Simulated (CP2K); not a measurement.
# CF2 (SMILES F[C]F) at GFN1-xTB

Aim: the energy difference between two shapes of CF2 at GFN1-xTB, from 2 runs. 

Program for the calculation: CP2K 2026.2.

4 further runs of the same task are left out: 1 that didn't finish, 3 set aside as unsound or not needed.

## Step 1: Starting point

CF2: 3 atoms, total charge 0, spin state singlet. SMILES: `F[C]F`. The coordinates come from a GFN2-xTB relaxation.

Bond lengths: F1–C2 1.320 Å, C2–F3 1.320 Å. Angles: F1–C2–F3 118.3°.

## Step 2: Energy and gradient at GFN1-xTB

The input, calc.inp:

```
&GLOBAL
 PROJECT calc
 RUN_TYPE ENERGY_FORCE
 PRINT_LEVEL MEDIUM
&END GLOBAL
&FORCE_EVAL
 METHOD QUICKSTEP
 &DFT
  CHARGE 0
  MULTIPLICITY 1
  # Quickstep
  &QS
   METHOD XTB
   EPS_DEFAULT 1.0E-10
   &XTB
    GFN_TYPE TBLITE
    &TBLITE
     METHOD GFN1
    &END TBLITE
    CHECK_ATOMIC_CHARGES F
   &END XTB
  &END QS
  &POISSON
   PERIODIC NONE
   POISSON_SOLVER ANALYTIC
  &END POISSON
  &SCF
   SCF_GUESS ATOMIC
   EPS_SCF 1.0E-07
   MAX_SCF 150
   ADDED_MOS 8
   &DIAGONALIZATION
    ALGORITHM STANDARD
   &END DIAGONALIZATION
   &MIXING
    METHOD DIRECT_P_MIXING
    ALPHA 0.4
   &END MIXING
  &END SCF
  &PRINT
   &MOMENTS
    PERIODIC F
    REFERENCE COM
    MAX_MOMENT 1
   &END MOMENTS
   &MO ON
    ENERGIES T
    OCCUPATION_NUMBERS T
    NDIGITS 6
    &EACH
     QS_SCF 0
    &END EACH
    ADD_LAST NUMERIC
   &END MO
   &HIRSHFELD OFF
   &END HIRSHFELD
  &END PRINT
 &END DFT
 # structure
 &SUBSYS
  &CELL
   ABC [angstrom] 11.1 11.8 10.8
   PERIODIC NONE
  &END CELL
  &COORD
   F      6.110350     6.796710     5.807635
   C      6.040230     5.491730     5.624595
   F      4.989650     5.003290     4.992365
  &END COORD
 &END SUBSYS
 # extra output
 &PRINT
  &FORCES ON
  &END FORCES
 &END PRINT
&END FORCE_EVAL
```

Command:

```console
OMP_NUM_THREADS=1 cp2k.psmp -i calc.inp -o calc.out
```

The log of the run:

```text
CP2K| version string:                                       CP2K version 2026.2
[...]
 GLOBAL| Method name                                                        CP2K
[...]
 GLOBAL| Run type                                                   ENERGY_FORCE
[...]
                             - Atoms:                                          3
[...]
                             - Spherical basis functions:                     12
[...]
 Number of electrons:                                                         18
[...]
  *** SCF run converged in    10 steps ***
[...]
  Fermi energy:                                                -0.38485655622172
[...]
 TB_DIPOLE| Moment [Debye]          0.84037542      -0.69895627       0.38511313
 TB_DIPOLE| Derivative [a.u.]       0.00000000       0.00000000       0.00000000
[...]
 ENERGY| Total FORCE_EVAL ( QS ) energy [hartree]            -12.284261337313458
 FORCES| Atomic forces [hartree/bohr]
 FORCES|   Atom     x               y               z               |f|
 FORCES|      1 -2.81018289E-02 -2.17224949E-02 -1.78697310E-02   3.97606194E-02
 FORCES|      2  1.90165774E-02 -1.59583515E-02  8.69889035E-03   2.63053206E-02
 FORCES|      3  9.08525148E-03  3.76808464E-02  9.17084065E-03   3.98307958E-02
 FORCES| Sum    -1.56125113E-17  6.24500451E-17 -1.73472348E-18
 FORCES| Total atomic force                                       6.43954029E-17
[...]
```

Wall time 0.89 s (1 thread of Intel Xeon at 2.60GHz (Ice Lake), shared host); peak memory 0.19 GiB.

## Step 3: The distorted shape

The input, run.inp:

```
&GLOBAL
  PROJECT run
  RUN_TYPE ENERGY_FORCE
  PRINT_LEVEL MEDIUM
&END GLOBAL

&FORCE_EVAL
  METHOD QUICKSTEP
  &DFT
    &QS
      METHOD XTB
      EPS_DEFAULT 1.0E-10
      &XTB
        GFN_TYPE TBLITE
        &TBLITE
          METHOD GFN1
        &END TBLITE
        CHECK_ATOMIC_CHARGES F
      &END XTB
    &END QS
    &POISSON
      PERIODIC NONE
      POISSON_SOLVER ANALYTIC
    &END POISSON
    &SCF
      SCF_GUESS ATOMIC
      EPS_SCF 1.0E-07
      MAX_SCF 150
      ADDED_MOS 8
      &DIAGONALIZATION
        ALGORITHM STANDARD
      &END DIAGONALIZATION
      &MIXING
        METHOD DIRECT_P_MIXING
        ALPHA 0.4
      &END MIXING
    &END SCF
    &PRINT
      &MOMENTS
        PERIODIC F
        REFERENCE COM
        MAX_MOMENT 1
      &END MOMENTS
      &MO ON
        ENERGIES T
        OCCUPATION_NUMBERS T
        NDIGITS 6
        &EACH
          QS_SCF 0
        &END EACH
        ADD_LAST NUMERIC
      &END MO
      &HIRSHFELD OFF
      &END HIRSHFELD
    &END PRINT
  &END DFT
  &SUBSYS
    &CELL
      ABC 11 11.8 10.8
      PERIODIC NONE
    &END CELL
    &COORD
      F      5.987326     6.775924     5.808962
      C      5.943513     5.506878     5.582598
      F      5.012674     5.024076     4.991038
    &END COORD
  &END SUBSYS
  &PRINT
    &FORCES ON
    &END FORCES
  &END PRINT
&END FORCE_EVAL
```

Command:

```console
OMP_NUM_THREADS=1 cp2k.psmp run.inp > run.out
```

The log of the run:

```text
CP2K| version string:                                       CP2K version 2026.2
[...]
 GLOBAL| Method name                                                        CP2K
[...]
 GLOBAL| Run type                                                   ENERGY_FORCE
[...]
                             - Atoms:                                          3
[...]
                             - Spherical basis functions:                     12
[...]
 Number of electrons:                                                         18
[...]
  *** SCF run converged in    10 steps ***
[...]
  Fermi energy:                                                -0.35000521136999
[...]
 TB_DIPOLE| Moment [Debye]          0.57509769      -0.86702475       0.17986501
 TB_DIPOLE| Derivative [a.u.]       0.00000000       0.00000000       0.00000000
[...]
 ENERGY| Total FORCE_EVAL ( QS ) energy [hartree]            -12.274599751734371
 FORCES| Atomic forces [hartree/bohr]
 FORCES|   Atom     x               y               z               |f|
 FORCES|      1 -3.20568422E-02  2.59570407E-02 -1.35895235E-02   4.34290714E-02
 FORCES|      2  1.29540398E-01 -2.03208430E-02  6.83855250E-02   1.47885873E-01
 FORCES|      3 -9.74835562E-02 -5.63619775E-03 -5.47960015E-02   1.11970586E-01
 FORCES| Sum    -2.77555756E-17  1.44849410E-16  1.38777878E-17
 FORCES| Total atomic force                                       1.48136142E-16
[...]
```

Run time: 0.87 s. Hardware: 1 thread of Intel Xeon at 2.60GHz (Ice Lake), shared host; peak memory 0.19 GiB.

## Step 4: Summary of results

At GFN1-xTB:

```
                                                  quantity         value
                                 first shape: total energy  -12.28426 Eh
    first shape: dipole moment (from atomic charges alone)        1.16 D
                                  first shape: HOMO energy     -12.09 eV
                                  first shape: LUMO energy      -9.58 eV
                                first shape: HOMO–LUMO gap       2.51 eV
                     first shape: largest force on an atom    2.048 eV/Å
                             distorted shape: total energy  -12.27460 Eh
distorted shape: dipole moment (from atomic charges alone)        1.06 D
                              distorted shape: HOMO energy     -11.30 eV
                              distorted shape: LUMO energy      -8.63 eV
                            distorted shape: HOMO–LUMO gap       2.67 eV
                 distorted shape: largest force on an atom    7.605 eV/Å
                    energy change with the atoms displaced      0.263 eV
```

What this shows: With the atoms displaced the energy rises by 0.26 eV (25.4 kJ/mol). The first shape isn't relaxed at this level, so the change isn't measured from a minimum. The largest force (first shape) is 2.05 eV/Å: the shape isn't a stationary point for this species at this level. The dipole (first shape) comes from point charges on the atoms alone, without atomic dipoles, so it is partial. The dipole (distorted shape) comes from point charges on the atoms alone, without atomic dipoles, so it is partial.
